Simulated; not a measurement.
Gas-phase electronic energies from the program, PBE0-D4/def2-TZVP geometries. CBS: MP2 limit from def2 TZ/QZ plus the TZ coupled-cluster correction, frozen cores. This one scheme is used for every species. DFT in def2-TZVPP. B3LYP here is the variant with VWN-RPA as its local correlation; programs differ in this. HSE06 is defined as in plane-wave codes. Each species was taken in one conformer, which may not be the lowest.

Consider the hydrogenolysis of a C–F bond: `N=CN=CF` + H₂ → `C=NC=N` + H–F.

| level | ΔE (kJ/mol) | difference from CCSD(T)/CBS |
| --- | --- | --- |
| LDA (SPW92) | -39.2 | 30.2 |
| PBE-D4 | -45.2 | 24.2 |
| revPBE-D4 | -45.2 | 24.2 |
| r2SCAN-D4 | -43.4 | 26.0 |
| PBE0-D4 | -55.1 | 14.3 |
| B3LYP-D4 | -52.5 | 16.9 |
| r2SCANh-D4 | -47.5 | 21.9 |
| r2SCAN0-D4 | -53.1 | 16.3 |
| HSE06-D4 | -55.1 | 14.3 |
| BHLYP-D4 | -60.3 | 9.1 |
| CAM-B3LYP-D4 | -52.2 | 17.2 |
| ωB97X-V | -51.3 | 18.1 |
| ωB97M-V | -54.4 | 15.0 |
| B2PLYP | -58.0 | 11.4 |
| PBE-QIDH | -62.4 | 7.0 |
| PBE | -46.1 | 23.3 |
| revPBE | -48.1 | 21.3 |
| BLYP | -46.7 | 22.7 |
| r2SCAN | -43.7 | 25.7 |
| PBE0 | -55.9 | 13.5 |
| B3LYP | -54.0 | 15.4 |
| r2SCANh | -47.8 | 21.6 |
| r2SCAN0 | -53.4 | 16.0 |
| HSE06 | -55.9 | 13.5 |
| BHLYP | -61.3 | 8.1 |
| LC-ωPBE | -54.9 | 14.5 |
| RPA@PBE/def2-TZVPP | -60.5 | 8.9 |
| HF/def2-SVP | -57.5 | 11.9 |
| MP2/def2-SVP | -47.9 | 21.5 |
| CCSD/def2-SVP | -52.2 | 17.2 |
| CCSD(T)/def2-SVP | -48.3 | 21.1 |
| HF/def2-TZVPP | -67.8 | 1.6 |
| MP2/def2-TZVPP | -66.5 | 2.9 |
| SCS-MP2/def2-TZVPP | -65.3 | 4.1 |
| CCSD(T)/def2-TZVPP | -64.8 | 4.6 |
| HF/def2-QZVPP | -68.4 | 1.0 |
| SCS-MP2/def2-QZVPP | -68.3 | 1.1 |
| HF/CBS(def2) | -68.5 | 0.9 |
| MP2/CBS(def2) | -71.1 | -1.7 |
| CCSD/CBS(def2) | -73.1 | -3.7 |
| CCSD(T)/CBS | -69.4 | 0 |

Largest T1 diagnostic among the species: 0.014.

From BLYP to BHLYP (50 % exact exchange), in def2-TZVPP and without D4, ΔE moves by −14.6 kJ/mol. At CCSD(T), def2-SVP lies +21.1 kJ/mol from the extrapolated value and def2-TZVPP +4.6 kJ/mol.

CCSD(T)/CBS has its own doubt, a few kJ/mol and more with outer-core shells, so smaller differences from it don't rank the levels.

Wall times of runs on species here (2 to 8 atoms): CCSD(T)/def2-QZVPP single point (2 runs), 0.15 to 0.75 s each; PBE-D4/def2-TZVPP single point (4 runs), 0.1 to 2.6 s each; B3LYP-D4/def2-TZVPP single point (4 runs), 0.1 to 3.6 s each; r2SCANh-D4/def2-TZVPP single point (4 runs), 0.2 to 4.8 s each; wB97M-V/def2-TZVPP single point (4 runs), 0.15 to 9.5 s each; PBE0-D4/def2-TZVP vibrational analysis (4 runs), 0.15 s to 1.8 min each. They ran on 2 threads of Arm Neoverse V1 (where recorded). Some hosts were shared with other jobs. The program was a development build.
